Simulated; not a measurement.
Consider the substitution at a C–C bond: `CC(C)N` + `NC(O)O` → `CNC(O)O` + `CCN`.

Gas-phase electronic energies from the program, PBE0-D4/def2-TZVP geometries. CCSD(T)/CBS adds triple-zeta CCSD(T) − MP2 to the extrapolated MP2 energy (def2 sets, frozen cores). DFT in def2-TZVPP. B3LYP here is the variant with VWN-RPA as its local correlation; programs differ in this. One conformer a species, not always the lowest.

```csv
level,ΔE (eV)
B3LYP-D4,0.45
MP2/CBS(def2),0.56
```

What does CCSD(T)/CBS give? (Best estimate.)

The calculation gave: +0.52 eV. The listed levels differ from it by -0.07, 0.04 eV.

Largest T1 diagnostic among the species: 0.011.

In def2-TZVPP, CCSD(T) changes the Hartree–Fock value by +0.08 eV (the triples alone add +0.01 eV) and MP2 changes it by +0.11 eV.

CCSD(T)/CBS has its own doubt, a few kJ/mol and more with outer-core shells, so smaller differences from it don't rank the levels.

Wall times of runs on species here: CCSD(T)/def2-TZVPP single point (4 runs), 19 s to 3.2 min each. They ran on 2 to 4 threads of Arm Neoverse V2 (where recorded). Some shared hosts; development build.
